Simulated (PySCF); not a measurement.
# BHSCl (SMILES S[B]Cl): UMP2/STO-3G

Aim: the vertical ionisation energy of BHSCl at UMP2/STO-3G, from 2 runs. The job is set up through a Python script.

The calculation is run with PySCF 2.14.0.

4 further runs of the same task are left out: 4 set aside as unsound or not needed.

### Step 1. Starting point

BHSCl: 4 atoms, total charge 0, spin state doublet. As SMILES, `S[B]Cl`. The shape is that of a PBE0-D4/def2-TZVP optimisation.

Bond lengths: S1–B2 1.766 Å, B2–Cl3 1.722 Å, S1–H4 1.344 Å. Angles: S1–B2–Cl3 124.8°, B2–S1–H4 96.3°.

### Step 2. The energy at UMP2/STO-3G

File calc.py:

```python
from pyscf import gto, scf, mp

molecule = gto.M(
    atom='''
S      0.566400    -0.789100     0.531400
B     -0.299600     0.475700    -0.345800
Cl    -2.014100     0.616000    -0.427300
H      1.802900    -0.362900     0.221400
''',
    basis='sto-3g',
    spin=1,
    verbose=3,
    charge=0,
    max_memory=1860,
)

mf = scf.UHF(molecule)
mf.conv_tol = 1e-10
mf.kernel()
if not mf.converged:
    mf = mf.newton().run(mf.mo_coeff, mf.mo_occ)

pt = mp.MP2(mf, frozen=11).run()
e_final = pt.e_tot
print('Final energy', e_final)
```

Run with:

```console
$ OMP_NUM_THREADS=1 python calc.py
```

The program printed:

```text
converged SCF energy = -872.703935470005  <S^2> = 0.7573793  2S+1 = 2.0073657
E(UMP2) = -872.765083454072  E_corr = -0.0611479840672422
E(SCS-UMP2) = -872.768136102928  E_corr = -0.0642006329225806
Final energy -872.7650834540723
```

Wall time 0.82 s (1 thread of Arm Neoverse V1, shared host); peak memory 0.12 GiB.

### Step 3. The singlet cation

File input.py:

```python
from pyscf import gto, mp

mol = gto.M(
    atom='''
S    0.566400  -0.789100   0.531400
B   -0.299600   0.475700  -0.345800
Cl  -2.014100   0.616000  -0.427300
H    1.802900  -0.362900   0.221400
''',
    charge=1,
    basis='sto-3g',
    max_memory=1860,
    verbose=3,
    spin=0,
)

mf = mol.RHF()
mf.conv_tol = 1e-10
mf.kernel()
if not mf.converged:
    mf = mf.newton().run(mf.mo_coeff, mf.mo_occ)

pt = mp.MP2(mf, frozen=11).run()
e_tot = pt.e_tot
print('Final energy', e_tot)
```

Run with:

```console
$ OMP_NUM_THREADS=1 python input.py
```

The program printed:

```text
converged SCF energy = -872.46027390567
E(RMP2) = -872.56163553091  E_corr = -0.101361625240525
E(SCS-RMP2) = -872.563264887356  E_corr = -0.102990981686281
Final energy -872.5616355309104
```

Wall time 0.78 s (1 thread of Arm Neoverse V1, shared host); peak memory 0.12 GiB.

### Step 4. Summary of results

Level: UMP2/STO-3G, 11 core orbitals frozen.

| quantity | value |
| --- | --- |
| doublet BHSCl: total energy | -872.76508 Eh |
| doublet BHSCl: dipole moment (Hartree–Fock density) | 2.48 D |
| doublet BHSCl: HOMO energy (Hartree–Fock orbitals) (highest over α and β) | -7.43 eV |
| doublet BHSCl: LUMO energy (Hartree–Fock orbitals) (lowest over α and β) | 6.18 eV |
| doublet BHSCl: correlation energy (11 core orbitals frozen) | -61.1 mEh |
| doublet BHSCl: ⟨S²⟩ of the reference determinant | 0.757 |
| singlet cation: total energy | -872.56164 Eh |
| singlet cation: HOMO energy (Hartree–Fock orbitals) | -16.33 eV |
| singlet cation: LUMO energy (Hartree–Fock orbitals) | -5.21 eV |
| singlet cation: HOMO–LUMO gap (Hartree–Fock orbitals) | 11.12 eV |
| singlet cation: correlation energy (11 core orbitals frozen) | -101.4 mEh |
| vertical ionisation energy (to the singlet cation) | 5.536 eV |

What this shows: The vertical ionisation energy comes to 5.54 eV (128 kcal/mol). Only the singlet of the ionised species was computed; a triplet could lie lower. In a minimal basis such a difference can be off by several eV, whatever the method.
